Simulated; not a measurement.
# How the surface energy of the (211) face of bcc K moves with the method

No measured value is used here.

```tsv
level (code)	value (J/m²)
LDA	0.14
PBE	0.12
PBEsol	0.13
```

Computed faces are unreconstructed. Each level is taken at its own relaxed cell. The program's density-functional and Hartree–Fock values are scalar-relativistic unless marked +SOC, with PAW data made under PBE.

The program is a code for electronic structure.
